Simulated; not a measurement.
Input for the program: R-PBE0/def2-TZVPPD on C2H6O (SMILES CCO) with ghost functions, monomers drawn apart or pushed together. Files ending in .json are basis or fitting sets from the Basis Set Exchange.

Input:
```yaml
crystal:
  periodic: [false, false, false]
  atoms:
    - {symbol: C, position_ang: [-0.13891393, -1.23769778, 5.00333201]}
    - {symbol: C, position_ang: [-0.52105093, 0.22639454, 4.82675301]}
    - {symbol: O, position_ang: [0.36300461, 0.92647376, 3.97337589]}
    - {symbol: H, position_ang: [-0.81103389, -1.73576818, 5.70749336]}
    - {symbol: H, position_ang: [0.88203616, -1.32018200, 5.38018732]}
    - {symbol: H, position_ang: [-0.19270822, -1.77084512, 4.05082192]}
    - {symbol: H, position_ang: [-1.55668299, 0.29727129, 4.46363822]}
    - {symbol: H, position_ang: [-0.48751544, 0.73732283, 5.79190169]}
    - {symbol: H, position_ang: [0.25658541, 0.57645987, 3.06746348]}
basis:
  gaussian:
    orbitals: def2-TZVPPD.json
    ghost_atoms:
      - {symbol: N, position_ang: [0.02759467, -0.06639795, 0.46094926]}
      - {symbol: H, position_ang: [-0.92041944, -0.34525065, 0.23491885]}
      - {symbol: H, position_ang: [0.27489289, 0.70251511, -0.15196981]}
      - {symbol: H, position_ang: [0.63870079, -0.84437725, 0.23990681]}
hamiltonian:
  xc: {name: PBE0}
scf: {lower_state_search: off}
```

Output:

```
WARN dft: RAYON_NUM_THREADS=1 ignored (pool sized by the plan → 1); use --threads N
Functional definition: PBE0
these checks for a lower state are left out or cut short: stability, starts, cluster_reference, orbital_swaps, neighbouring_geometries, increment
integrals: 0.19 GiB planned
1219 factors; their error is unknown
mean field: 1.85 GiB planned
mean field evaluation 1: about -4208.7820 eV, gradient 5.8e1 eV
mean field evaluation 2: about -4204.0968 eV, gradient 7.5e1 eV
mean field evaluation 4: about -4215.7109 eV, gradient 3.7e0 eV
mean field evaluation 8: about -4215.7381 eV, gradient 4.3e-2 eV
mean field evaluation 16: about -4215.7240 eV, gradient 1.4e-5 eV
mean field -4215.72401740 eV, -154.9250001191 hartree, gradient 1.8e-6 eV, S^2 0.000000; 0 other end points of the search recorded, 0 dependent functions left out
reference -4215.72405270 eV, -154.9250014165 hartree; 13, 13 occupied and 291, 291 virtual orbitals, 1219 factors
Total energy: -4215.72405270 eV, -154.9250014165 hartree
Checks for a lower state left out: stability, starts, cluster_reference, orbital_swaps, neighbouring_geometries, increment
```

Self-consistency was reached.

Cost: roughly 6 core-seconds.
